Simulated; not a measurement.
in.yaml

```yaml
crystal:
  periodic: [false, false, false]
  atoms:
    - {symbol: Al, position_ang: [0.064568, 0.023749, -2.830059]}
    - {symbol: Ga, position_ang: [-0.100306, 0.032123, -0.522165]}
    - {symbol: O, position_ang: [-0.023685, -0.000301, 1.193055]}
    - {symbol: H, position_ang: [0.059423, -0.055571, 2.159169]}
basis:
  gaussian: {orbitals: cc-pVDZ}
magnetization: {spin_polarized: true, initial_magnetization: 3}
hamiltonian: {xc: {name: PBE}}
output: {orbitals: {seedname: orbitals}}
```

```sh
$ dft run in.yaml --threads 1 --pin off --events-out ev --progress --plain --max-ram 2393MiB
```

The program prints:

```
824 factors; their error is unknown
mean field evaluation 1: about -61014.5908 eV, gradient 4.2e1 eV
mean field evaluation 2: about -60864.8891 eV, gradient 1.3e2 eV
mean field evaluation 4: about -61016.8038 eV, gradient 2.0e1 eV
mean field evaluation 8: about -61021.4613 eV, gradient 7.8e-2 eV
mean field evaluation 16: about -61021.4250 eV, gradient 7.7e-6 eV
mean field -61021.42503441 eV, -2242.4960082072 hartree, gradient 7.7e-6 eV, S^2 3.751473; 0 other end points of the search recorded, 0 dependent functions left out
reference -61021.42506873 eV, -2242.4960094684 hartree; 28, 25 occupied and 36, 39 virtual orbitals, 824 factors
Total energy: -61021.42506873 eV, -2242.4960094684 hartree
```

Ran on 1 thread of Intel Xeon, shared host: 4.8 s wall, 0.13 GiB peak host memory.
